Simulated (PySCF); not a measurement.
PySCF input (HF/def2-TZVPD):

```python
from pyscf import gto, scf, dft

mol = gto.M(
    atom='''
    C    -0.07333892    0.62108440    0.12511202
    O     0.04964478   -0.69228382   -0.18453082
    H    -1.17755159    0.85327864    0.11267856
    H     0.62329492   -1.20666677    0.43207005
    H     0.46134704    0.96838311    1.00345248
    H     0.13578494    1.19676917   -0.82262667
    ''',
    basis='def2-tzvpd',
    charge=1,
    spin=1,
    verbose=4,
)

mf = scf.UHF(mol).density_fit(auxbasis='def2-universal-jkfit')
mf.conv_tol = 1e-9
mf.max_cycle = 100
mf.max_memory = 1500
mf.kernel()
if not mf.converged:
    mf = mf.newton()
    mf.kernel(mf.make_rdm1())
for _ in range(2):
    mo, _, stable, _ = mf.stability(return_status=True)
    if stable:
        break
    mf.kernel(mf.make_rdm1(mo, mf.mo_occ))
mf.analyze()
```

Output:

```
PySCF version 2.14.0

[INPUT] verbose = 4
[INPUT] num. atoms = 6
[INPUT] num. electrons = 17
[INPUT] charge = 1
[INPUT] spin (= nelec alpha-beta = 2S) = 1
[INPUT] symmetry False subgroup None
[INPUT] Mole.unit = angstrom
[INPUT] Symbol           X                Y                Z      unit          X                Y                Z       unit  Magmom
[INPUT]  1 C     -0.073338920000   0.621084400000   0.125112020000 AA   -0.138590473071   1.173679416240   0.236427452691 Bohr   0.0
[INPUT]  2 O      0.049644780000  -0.692283820000  -0.184530820000 AA    0.093815037714  -1.308226820268  -0.348712711341 Bohr   0.0
[INPUT]  3 H     -1.177551590000   0.853278640000   0.112678560000 AA   -2.225250002646   1.612462937541   0.212931618510 Bohr   0.0
[INPUT]  4 H      0.623294920000  -1.206666770000   0.432070050000 AA    1.177856693633  -2.280269718914   0.816494061127 Bohr   0.0
[INPUT]  5 H      0.461347040000   0.968383110000   1.003452480000 AA    0.871819553979   1.829978861555   1.896250366216 Bohr   0.0
[INPUT]  6 H      0.135784940000   1.196769170000  -0.822626670000 AA    0.256596348440   2.261565965623  -1.554539109063 Bohr   0.0

nuclear repulsion = 40.9734572977943
number of shells = 47
number of NR pGTOs = 151
number of NR cGTOs = 113
basis = def2-tzvpd
ecp = {}

******** <class 'pyscf.df.df_jk.DFUHF'> ********
method = DFUHF
initial guess = minao
damping factor = 0
level_shift factor = 0
DIIS = <class 'pyscf.scf.diis.CDIIS'>
diis_start_cycle = 1
diis_space = 8
diis_damp = 0
SCF conv_tol = 1e-09
SCF conv_tol_grad = None
SCF max_cycles = 100
direct_scf = False
number electrons alpha = 9  beta = 8
Set gradient conv threshold to 3.16228e-05
******** <class 'pyscf.df.df.DF'> ********
auxbasis = def2-universal-jkfit
init E= -115.154066021013
  alpha nocc = 9  HOMO = -0.311136521234079  LUMO = 0.0436253072356649
  beta  nocc = 8  HOMO = -0.417296436393105  LUMO = -0.311136521234079

WARN: HOMO -0.311136521234079 >= LUMO -0.311136521234079

cycle= 1 E= -114.624129452594  delta_E= 0.53  |g|= 0.366  |ddm|= 1.04
  alpha nocc = 9  HOMO = -0.837659040834396  LUMO = -0.132662702895331
  beta  nocc = 8  HOMO = -0.854522634474794  LUMO = -0.402146423702831
  HOMO = -0.837659040834  LUMO = -0.402146423703  gap/eV = 11.85090
cycle= 2 E= -114.699700299776  delta_E= -0.0756  |g|= 0.195  |ddm|= 0.363
  alpha nocc = 9  HOMO = -0.817118342493657  LUMO = -0.122189115864693
  beta  nocc = 8  HOMO = -0.828358036610593  LUMO = -0.346047096898914
  HOMO = -0.817118342494  LUMO = -0.346047096899  gap/eV = 12.81850
cycle= 3 E= -114.715631785172  delta_E= -0.0159  |g|= 0.0585  |ddm|= 0.13
  alpha nocc = 9  HOMO = -0.809425278103397  LUMO = -0.118647248288408
  beta  nocc = 8  HOMO = -0.807596082615839  LUMO = -0.309953706753593
  HOMO = -0.807596082616  LUMO = -0.309953706754  gap/eV = 13.54154
cycle= 4 E= -114.72152583381  delta_E= -0.00589  |g|= 0.0501  |ddm|= 0.0797
[...]
  beta  nocc = 8  HOMO = -0.819854069317336  LUMO = -0.269309715468054
  HOMO = -0.789721887628  LUMO = -0.269309715468  gap/eV = 14.16114
Extra cycle  E= -114.732666125831  delta_E= -4.24e-11  |g|= 3.73e-06  |ddm|= 1.09e-05
converged SCF energy = -114.732666125831  <S^2> = 0.76796178  2S+1 = 2.0178818
uhf_internal: lowest eigs of H = [0.16036826 0.32962198 0.41812978]
<class 'pyscf.df.df_jk.DFUHF'> wavefunction is stable in the internal stability analysis
**** SCF Summaries ****
Total Energy =                        -114.732666125830974
Nuclear Repulsion Energy =              40.973457297794347
One-electron Energy =                 -231.769338924718056
Two-electron Energy =                   76.063215501092742
Two-electron Coulomb Energy =           90.599526532918205
DFT Exchange-Correlation Energy =      -14.536311031825463
HOMO-LUMO gap [eV] =                    14.161136506152177
**** MO energy ****
                             alpha | beta                alpha | beta
MO #1   energy= -21.0410902675408  | -21.0002790415733  occ= 1 | 1
MO #2   energy= -11.5629976781042  | -11.5649885898201  occ= 1 | 1
MO #3   energy= -1.83430926833732  | -1.70880208786213  occ= 1 | 1
MO #4   energy= -1.26695088994187  | -1.23786948376797  occ= 1 | 1
MO #5   energy= -1.07748989841459  | -1.04690871926381  occ= 1 | 1
MO #6   energy= -1.07409635398371  | -0.958795470213545 occ= 1 | 1
MO #7   energy= -0.99632998109988  | -0.822670664656391 occ= 1 | 1
MO #8   energy= -0.839758893573247 | -0.819854069317336 occ= 1 | 1
MO #9   energy= -0.789721887628044 | -0.269309715468054 occ= 1 | 0
MO #10  energy= -0.132459896881873 | -0.127935773340479 occ= 0 | 0
MO #11  energy= -0.0825001369726728 | -0.0803855314913307 occ= 0 | 0
MO #12  energy= -0.0591656083839949 | -0.0585052412105303 occ= 0 | 0
MO #13  energy= -0.0582165637266985 | -0.0523258407748313 occ= 0 | 0
MO #14  energy= -0.0275156752925603 | -0.0260027719229043 occ= 0 | 0
MO #15  energy= -0.014937750114672 | -0.00490943076903303 occ= 0 | 0
MO #16  energy= -0.000727642736677421 | -6.46824725347196e-05 occ= 0 | 0
MO #17  energy= 0.00932584112841518 | 0.0107491453545124 occ= 0 | 0
MO #18  energy= 0.0396416149208569 | 0.0487442818685015 occ= 0 | 0
MO #19  energy= 0.0627522111984185 | 0.0654457446502296 occ= 0 | 0
MO #20  energy= 0.0928851970547614 | 0.0937715112863876 occ= 0 | 0
MO #21  energy= 0.103212820168632  | 0.107032857710759  occ= 0 | 0
MO #22  energy= 0.113284733130841  | 0.116810627330143  occ= 0 | 0
MO #23  energy= 0.12317878889297   | 0.125905406284615  occ= 0 | 0
MO #24  energy= 0.1305630593232    | 0.135654248962712  occ= 0 | 0
MO #25  energy= 0.148153010266352  | 0.154005065424073  occ= 0 | 0
MO #26  energy= 0.169412035117648  | 0.173806782848368  occ= 0 | 0
MO #27  energy= 0.171627024960955  | 0.180525788844963  occ= 0 | 0
MO #28  energy= 0.182067497700069  | 0.181947836325113  occ= 0 | 0
MO #29  energy= 0.190449058613115  | 0.191175589129346  occ= 0 | 0
MO #30  energy= 0.212113057441766  | 0.213945381023352  occ= 0 | 0
MO #31  energy= 0.219937303815473  | 0.22357450823859   occ= 0 | 0
MO #32  energy= 0.233041065983241  | 0.249533127322665  occ= 0 | 0
MO #33  energy= 0.247837892168197  | 0.260753830853727  occ= 0 | 0
MO #34  energy= 0.26617325716933   | 0.267966180532774  occ= 0 | 0
MO #35  energy= 0.269700736980648  | 0.274124902153139  occ= 0 | 0
MO #36  energy= 0.30009804343549   | 0.301034672450406  occ= 0 | 0
MO #37  energy= 0.325289901486251  | 0.325680767386181  occ= 0 | 0
MO #38  energy= 0.348385776505893  | 0.352196502737105  occ= 0 | 0
MO #39  energy= 0.376148924465937  | 0.381912637454562  occ= 0 | 0
MO #40  energy= 0.412323371430709  | 0.417629611647929  occ= 0 | 0
MO #41  energy= 0.435913466056143  | 0.448747313096455  occ= 0 | 0
MO #42  energy= 0.447737783635447  | 0.455321062901868  occ= 0 | 0
MO #43  energy= 0.468099868203032  | 0.471571515258494  occ= 0 | 0
MO #44  energy= 0.527371921784706  | 0.532824335379804  occ= 0 | 0
MO #45  energy= 0.586456834402977  | 0.588294921466996  occ= 0 | 0
MO #46  energy= 0.616814238365644  | 0.629325729344938  occ= 0 | 0
MO #47  energy= 0.620389228639829  | 0.629509044794241  occ= 0 | 0
MO #48  energy= 0.649734474124273  | 0.653432817704587  occ= 0 | 0
MO #49  energy= 0.692428764662083  | 0.697510955496661  occ= 0 | 0
MO #50  energy= 0.742023100789485  | 0.768346104374437  occ= 0 | 0
MO #51  energy= 0.763643650917191  | 0.811834170007034  occ= 0 | 0
MO #52  energy= 0.827085793664104  | 0.831162005074986  occ= 0 | 0
MO #53  energy= 0.909139174676385  | 0.911689013192341  occ= 0 | 0
MO #54  energy= 0.912686589956937  | 0.926369212103207  occ= 0 | 0
MO #55  energy= 0.973951443847471  | 0.979188531470869  occ= 0 | 0
MO #56  energy= 0.982295183070691  | 0.993973244131692  occ= 0 | 0
MO #57  energy= 1.06899905962378   | 1.06951667144772   occ= 0 | 0
MO #58  energy= 1.15693158878134   | 1.16364813023685   occ= 0 | 0
MO #59  energy= 1.50216304363802   | 1.54062892721092   occ= 0 | 0
MO #60  energy= 1.53199239031919   | 1.55648507734832   occ= 0 | 0
MO #61  energy= 1.59642590706413   | 1.61807295460776   occ= 0 | 0
MO #62  energy= 1.63899058219993   | 1.65892047507729   occ= 0 | 0
MO #63  energy= 1.66788704208567   | 1.68324783480671   occ= 0 | 0
MO #64  energy= 1.72467515655422   | 1.72773877596042   occ= 0 | 0
MO #65  energy= 1.74938439543364   | 1.77990012510402   occ= 0 | 0
MO #66  energy= 1.80138786048042   | 1.80621619563484   occ= 0 | 0
MO #67  energy= 1.89322162723792   | 1.90308212538671   occ= 0 | 0
MO #68  energy= 1.95477273181103   | 1.96666412214415   occ= 0 | 0
MO #69  energy= 2.01528760716335   | 2.03696368986618   occ= 0 | 0
MO #70  energy= 2.08715456884467   | 2.10465183771817   occ= 0 | 0
MO #71  energy= 2.11373306997548   | 2.1311986305988    occ= 0 | 0
MO #72  energy= 2.17542515201548   | 2.18537729361235   occ= 0 | 0
MO #73  energy= 2.28905744507475   | 2.29791507249573   occ= 0 | 0
MO #74  energy= 2.33164498965067   | 2.34204378302648   occ= 0 | 0
MO #75  energy= 2.4349162526264    | 2.43731287194067   occ= 0 | 0
MO #76  energy= 2.53250228052628   | 2.54195263111633   occ= 0 | 0
MO #77  energy= 2.53864925020252   | 2.57814003673155   occ= 0 | 0
MO #78  energy= 2.58493288467474   | 2.58832464893282   occ= 0 | 0
MO #79  energy= 2.62989474829789   | 2.63967163602009   occ= 0 | 0
MO #80  energy= 2.64463124409312   | 2.65188789456357   occ= 0 | 0
MO #81  energy= 2.72617202068107   | 2.72938903096173   occ= 0 | 0
MO #82  energy= 2.88382192376615   | 2.89207209789859   occ= 0 | 0
MO #83  energy= 2.91060075584973   | 2.92154126571807   occ= 0 | 0
MO #84  energy= 2.93940874835166   | 3.01569918253109   occ= 0 | 0
MO #85  energy= 3.14076830384046   | 3.15679425920641   occ= 0 | 0
MO #86  energy= 3.25346461862755   | 3.26394445603437   occ= 0 | 0
MO #87  energy= 3.29846816204448   | 3.30617079928613   occ= 0 | 0
MO #88  energy= 3.32734783401389   | 3.35057143168276   occ= 0 | 0
MO #89  energy= 3.35917890839112   | 3.36288846916964   occ= 0 | 0
MO #90  energy= 3.4506727890747    | 3.46031134731464   occ= 0 | 0
MO #91  energy= 3.52444964302238   | 3.52952576967978   occ= 0 | 0
MO #92  energy= 3.69378456865283   | 3.70715846875482   occ= 0 | 0
MO #93  energy= 3.72913016166453   | 3.7337329698279    occ= 0 | 0
MO #94  energy= 3.72953361563474   | 3.74003468817146   occ= 0 | 0
MO #95  energy= 3.94422358521086   | 3.9623076124632    occ= 0 | 0
MO #96  energy= 4.1591598047977    | 4.16704170375543   occ= 0 | 0
MO #97  energy= 4.39987258315628   | 4.40889017135817   occ= 0 | 0
MO #98  energy= 4.57389627588145   | 4.5830547797633    occ= 0 | 0
MO #99  energy= 4.71847220258577   | 4.73381788284199   occ= 0 | 0
MO #100 energy= 5.27277298213698   | 5.32050051702327   occ= 0 | 0
MO #101 energy= 5.36839396005642   | 5.41066837823198   occ= 0 | 0
MO #102 energy= 5.54360565142431   | 5.58150522236218   occ= 0 | 0
MO #103 energy= 5.91133562681838   | 5.96001243008212   occ= 0 | 0
MO #104 energy= 5.96736768824839   | 5.99214759498726   occ= 0 | 0
```
